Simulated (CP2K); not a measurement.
# BHO2 (oxoborinic acid) at HF/def2-TZVPP

Aim: the vertical ionisation energy of BHO2 (oxoborinic acid) at HF/def2-TZVPP, from 2 runs. 

The results are computed with CP2K 2026.2.

1 further run of the same task is left out (set aside as unsound or not needed).

**1. Starting point**

BHO2 has 4 atoms, charge 0, and is taken as a singlet. As SMILES, `O=BO`. The shape is that of a PBE0-D4/def2-TZVP optimisation.

Bond lengths: O1–B2 1.210 Å, B2–O3 1.322 Å, O3–H4 0.960 Å. Angles: O1–B2–O3 177.5°, B2–O3–H4 117.0°.

**2. A single-point energy at HF/def2-TZVPP**

Contents of run.inp:

```
&GLOBAL
  PROJECT_NAME run
  RUN_TYPE ENERGY
  PRINT_LEVEL MEDIUM
&END

&FORCE_EVAL
  METHOD QS
  &DFT
    BASIS_SET_FILE_NAME ./def2_tzvpp.basis
    POTENTIAL_FILE_NAME POTENTIAL
    CHARGE 0
    MULTIPLICITY 1
    # Quickstep
    &QS
      METHOD GAPW
      EPS_DEFAULT 1.0E-10
    &END
    &MGRID
      CUTOFF 280
      REL_CUTOFF 50
      NGRIDS 4
    &END
    &POISSON
      PERIODIC NONE
      POISSON_SOLVER MULTIPOLE
    &END
    &SCF
      SCF_GUESS ATOMIC
      EPS_SCF 1.0E-07
      MAX_SCF 80
      ADDED_MOS 10
      &DIAGONALIZATION
        ALGORITHM STANDARD
      &END
      &MIXING
        METHOD DIRECT_P_MIXING
        ALPHA 0.4
      &END
    &END
    &XC
      &XC_FUNCTIONAL NONE
      &END
      # exact exchange
      &HF
        FRACTION 1
        &SCREENING
          EPS_SCHWARZ 1.0E-10
          SCREEN_ON_INITIAL_P F
        &END
        &INTERACTION_POTENTIAL
          POTENTIAL_TYPE COULOMB
        &END
        &MEMORY
          MAX_MEMORY 1050
        &END
      &END
    &END
    &PRINT
      &MOMENTS
        PERIODIC F
        REFERENCE COM
        MAX_MOMENT 1
      &END
      &MO ON
        ENERGIES T
        OCCUPATION_NUMBERS T
        NDIGITS 6
        &EACH
          QS_SCF 0
        &END
        ADD_LAST NUMERIC
      &END
      &LOWDIN ON
      &END
      &HIRSHFELD OFF
      &END
    &END
  &END
  # atoms, cell and kinds
  &SUBSYS
    &CELL
      ABC [angstrom] 9.7 7.9 8.2
      PERIODIC NONE
    &END
    &COORD
      UNIT bohr
      O     -2.9387131     0.9892716     0.8097476
      B     -0.8010549     0.2494438     0.4697859
      O      1.5433393    -0.5706973     0.2052243
      H      2.1964287    -0.6680182    -1.4847578
    &END
    &TOPOLOGY
      &CENTER_COORDINATES
      &END
    &END
    &KIND O
      BASIS_SET def2-TZVPP
      POTENTIAL ALL
      LEBEDEV_GRID 194
      RADIAL_GRID 100
    &END
    &KIND B
      BASIS_SET def2-TZVPP
      POTENTIAL ALL
      LEBEDEV_GRID 194
      RADIAL_GRID 100
    &END
    &KIND H
      BASIS_SET def2-TZVPP
      POTENTIAL ALL
      LEBEDEV_GRID 194
      RADIAL_GRID 100
    &END
  &END
&END
```

Launch:

```console
$ OMP_NUM_THREADS=1 cp2k.psmp run.inp > run.out
```

Output:

```text
CP2K| version string:                                       CP2K version 2026.2
[...]
 GLOBAL| Method name                                                        CP2K
[...]
 GLOBAL| Run type                                                         ENERGY
[...]
 DFT| Spin restricted Kohn-Sham (RKS) calculation                            RKS
 DFT| Multiplicity                                                             1
[...]
 DFT| Charge                                                                   0
[...]
 QS| Method:                                                                GAPW
[...]
 QS| Density cutoff [a.u.]:                                                140.0
[...]
 QS| Relative density cutoff [a.u.]:                                        25.0
[...]
                             - Atoms:                                          4
[...]
                             - Spherical basis functions:                    107
[...]
 Number of electrons:                                                         22
[...]
     1 P_Mix/Diag. 0.40E+00    4.2     0.52103003      -175.4693905286 -1.75E+02
[...]
    19 DIIS/Diag.  0.30E-06    0.4     0.00000008      -175.1609641523 -2.27E-13
  *** SCF run converged in    19 steps ***
[...]
  Overlap energy of the core charge distribution:               0.00009115687086
  Self energy of the core charge distribution:               -163.48305222341338
  Core Hamiltonian energy:                                    -18.92165108185609
  Hartree energy:                                              44.75332068505611
  Exchange-correlation energy:                                  0.00000000000000
  Hartree-Fock Exchange energy:                               -20.80994736376827
[...]
                     Mulliken Population Analysis
 #  Atom  Element  Kind  Atomic population                           Net charge
       1     O        1          8.415613                             -0.415613
       2     B        2          4.439044                              0.560956
       3     O        1          8.409103                             -0.409103
       4     H        3          0.736240                              0.263760
 # Total charge                             22.000000                 -0.000000
[...]
  Dipole moment [Debye]
    X=  0.3468498E+01 Y= -0.1078324E+01 Z= -0.2163364E+01  Total=      4.2276948
 ENERGY| Total FORCE_EVAL ( QS ) energy [hartree]           -175.160964152302057
[...]
```

Run time: 12 s. Hardware: 1 thread of Arm Neoverse V2, shared host; peak memory 0.48 GiB.

**3. The doublet cation**

Contents of molecule.xyz:

```xyz
4

O     -1.555100     0.523500     0.428500
B     -0.423900     0.132000     0.248600
O      0.816700    -0.302000     0.108600
H      1.162300    -0.353500    -0.785700
```

Contents of job.inp:

```
&GLOBAL
 PROJECT_NAME job
 RUN_TYPE ENERGY
 PRINT_LEVEL MEDIUM
&END
&FORCE_EVAL
 METHOD QS
 &DFT
  BASIS_SET_FILE_NAME ./def2_tzvpp.basis
  POTENTIAL_FILE_NAME POTENTIAL
  CHARGE 1
  MULTIPLICITY 2
  SPIN_POLARIZED T
  &QS
   METHOD GAPW
   EPS_DEFAULT 1.0E-10
  &END
  &MGRID
   CUTOFF 280
   REL_CUTOFF 50
   NGRIDS 4
  &END
  &POISSON
   PERIODIC NONE
   POISSON_SOLVER MULTIPOLE
  &END
  &SCF
   SCF_GUESS ATOMIC
   EPS_SCF 1.0E-06
   MAX_SCF 50
   &OT
    MINIMIZER DIIS
    PRECONDITIONER FULL_SINGLE_INVERSE
   &END
   &OUTER_SCF
    EPS_SCF 1.0E-06
    MAX_SCF 8
   &END
  &END
  &XC
   &XC_FUNCTIONAL NONE
   &END
   &HF
    FRACTION 1
    &SCREENING
     EPS_SCHWARZ 1.0E-10
    &END
    &MEMORY
     MAX_MEMORY 1050
    &END
   &END
  &END
  &PRINT
   &MOMENTS
    PERIODIC F
    REFERENCE COM
    MAX_MOMENT 1
   &END
   &MO_CUBES
    NLUMO 3
    NHOMO -1
    WRITE_CUBE F
   &END
   &LOWDIN ON
   &END
   &HIRSHFELD OFF
   &END
  &END
 &END
 &SUBSYS
  &CELL
   ABC 9.7 7.9 8.2
   PERIODIC NONE
  &END
  &TOPOLOGY
   COORD_FILE_NAME molecule.xyz
   COORD_FILE_FORMAT XYZ
   &CENTER_COORDINATES
   &END
  &END
  &KIND O
   BASIS_SET def2-TZVPP
   POTENTIAL ALL
   LEBEDEV_GRID 194
   RADIAL_GRID 100
  &END
  &KIND B
   BASIS_SET def2-TZVPP
   POTENTIAL ALL
   LEBEDEV_GRID 194
   RADIAL_GRID 100
  &END
  &KIND H
   BASIS_SET def2-TZVPP
   POTENTIAL ALL
   LEBEDEV_GRID 194
   RADIAL_GRID 100
  &END
 &END
&END
```

Launch:

```console
$ OMP_NUM_THREADS=1 cp2k.psmp -i job.inp -o job.out
```

Output:

```text
CP2K| version string:                                       CP2K version 2026.2
[...]
 GLOBAL| Method name                                                        CP2K
[...]
 GLOBAL| Run type                                                         ENERGY
[...]
 DFT| Spin unrestricted (spin-polarized) Kohn-Sham calculation               UKS
 DFT| Multiplicity                                                             2
[...]
 DFT| Charge                                                                   1
[...]
 QS| Method:                                                                GAPW
[...]
 QS| Density cutoff [a.u.]:                                                140.0
[...]
 QS| Relative density cutoff [a.u.]:                                        25.0
[...]
                             - Atoms:                                          4
[...]
                             - Spherical basis functions:                    107
[...]
 Number of electrons:                                                         11
[...]
     1 OT DIIS     0.80E-01    4.5     0.33460141      -167.2824931037 -1.67E+02
[...]
    19 OT DIIS     0.80E-01    0.7     0.00000097      -174.7661550713 -5.80E-10
  *** SCF run converged in    19 steps ***
[...]
  Overlap energy of the core charge distribution:               0.00009115686520
  Self energy of the core charge distribution:               -163.48305222341338
  Core Hamiltonian energy:                                    -19.23810213981880
  Hartree energy:                                              45.31853358703074
  Exchange-correlation energy:                                  0.00000000000000
  Hartree-Fock Exchange energy:                               -20.54360606007345
[...]
                     Mulliken Population Analysis
 #  Atom  Element  Kind  Atomic population (alpha,beta) Net charge  Spin moment
       1     O        1         4.419562     3.476479     0.103959     0.943083
       2     B        2         2.099968     2.121721     0.778311    -0.021754
       3     O        1         4.141251     4.058072    -0.199323     0.083179
       4     H        3         0.339220     0.343727     0.317053    -0.004508
 # Total charge and spin       11.000000    10.000000     1.000000     1.000000
[...]
  Dipole moment [Debye]
    X=  0.7882182E+00 Y= -0.1293445E+00 Z= -0.1863573E+01  Total=      2.0275405
[...]
 HOMO - LUMO gap [eV] :   14.299250
 ENERGY| Total FORCE_EVAL ( QS ) energy [hartree]           -174.766155071302791
[...]
```

Run time: 2.1 min. Hardware: 1 thread of Arm Neoverse V2, shared host; peak memory 0.5 GiB.

**4. What came out**

At HF/def2-TZVPP:

| quantity | value |
| --- | --- |
| singlet BHO2: total energy | -175.16096 Eh |
| singlet BHO2: dipole moment | 4.23 D |
| singlet BHO2: HOMO energy | -13.37 eV |
| singlet BHO2: LUMO energy | 2.04 eV |
| singlet BHO2: HOMO–LUMO gap | 15.41 eV |
| doublet cation: total energy | -174.76616 Eh |
| doublet cation: HOMO energy (highest over α and β) | -23.26 eV |
| doublet cation: LUMO energy (lowest over α and β) | -8.96 eV |
| doublet cation: ⟨S²⟩ | 0.760 |
| vertical ionisation energy (to the doublet cation) | 10.743 eV |

In words: The vertical ionisation energy comes to 10.74 eV (1037 kJ/mol). The negative HOMO energy of the first species, 13.37 eV, lies 2.62 eV above that difference.
